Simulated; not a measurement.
Input (RI-MP2/def2-QZVPPD): A basis named .json is the Basis Set Exchange file of that set.

Input:
```yaml
crystal:
  periodic: [false, false, false]
  atoms:
    - {symbol: N, position_ang: [-0.00000000, -0.00000000, -0.12998002]}
    - {symbol: H, position_ang: [0.00000000, 0.00000000, 0.90986017]}
basis:
  gaussian:
    orbitals: def2-QZVPPD.json
    fitting: {mean_field: def2-universal-jkfit, correlation: def2-QZVPPD-RIFIT.json}
total_charge: 1
magnetization: {spin_polarized: true, initial_magnetization: 1}
correlation: {method: mp2, electrons: outside_noble_gas}
```

End of the output:

```
integrals: 0.01 GiB planned
95 factors; integrals over basis functions are off by at most 1.4e0 eV
222 factors; integrals over basis functions are off by at most 5.3e-1 eV
mean field: 0.11 GiB planned
mean field evaluation 1: about -1483.0334 eV, gradient 9.8e0 eV
mean field evaluation 2: about -1483.3721 eV, gradient 2.1e0 eV
mean field evaluation 4: about -1483.3995 eV, gradient 1.5e-1 eV
mean field evaluation 8: about -1483.5225 eV, gradient 9.3e-1 eV
mean field evaluation 16: about -1483.3992 eV, gradient 2.6e-1 eV
mean field evaluation 32: about -1483.6297 eV, gradient 2.4e-1 eV
mean field -1483.63250919 eV, -54.5224890705 hartree, gradient 1.2e-6 eV, S^2 1.238035; 8 other end points of the search recorded, 0 dependent functions left out
1 core orbitals not correlated
reference -1483.63250919 eV, -54.5224890705 hartree; 3, 2 occupied and 92, 93 virtual orbitals, 222 factors
second order -2.91043016 eV of doubles, -0.00000000 eV of singles
Total energy: -1486.54293935 eV, -54.6294454062 hartree
```

The determinant is spin-contaminated: <S^2> is 1.24 against 0.75 for a pure state.
